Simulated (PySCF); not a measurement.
Numbering as in the mapped SMILES `[F:1][CH2:2][c:3]1[cH:4][cH:5][cH:6][cH:7][cH:8]1`; H(Xn) means a hydrogen on atom n.

GIAO PBE0/pcSseg-1 shifts (PySCF, gas phase, non-relativistic, equivalent atoms averaged), each against references optimised in the same way as the molecule (CFCl3, TMS).

On the GFN2-xTB geometry: F1 -266.1, C3 144.5, C5/C7 134.1, C6 132.4, C4/C8 127.9, C2 86.8, H(C5)/H(C7) 7.72, H(C4)/H(C8) 7.58, H(C6) 7.57, H(C2) 5.97 ppm.

Q: What changes on the PBE0-D3(BJ)/def2-SVP geometry?

A: 
```tsv
atoms	δ (ppm)	change
F1	-258.4	+7.7
C3	144.1	-0.4
C5/C7	134.1	+0.0
C6	132.3	-0.1
C4/C8	127.6	-0.3
C2	84.2	-2.6
H(C5)/H(C7)	7.52	-0.20
H(C4)/H(C8)	7.41	-0.17
H(C6)	7.38	-0.19
H(C2)	5.62	-0.35
```

Unscaled 19F shifts against computed CFCl3 carry errors that often reach 10 to 50 ppm.

Bonds between heavy atoms that differ most (equivalent bonds averaged): C4–C5 1.384 → 1.393 Å, C5–C6 1.385 → 1.394 Å, C3–C4 1.388 → 1.397 Å, F1–C2 1.371 → 1.369 Å. Mean change of bonds to hydrogen: C–H +0.011 Å.

Of two timed runs behind this (PBE0/pcSseg-1 NMR shielding; inputs of 15 atoms), the shorter needed 20 s of wall time and the longer 39 s, on one thread (processor not recorded).
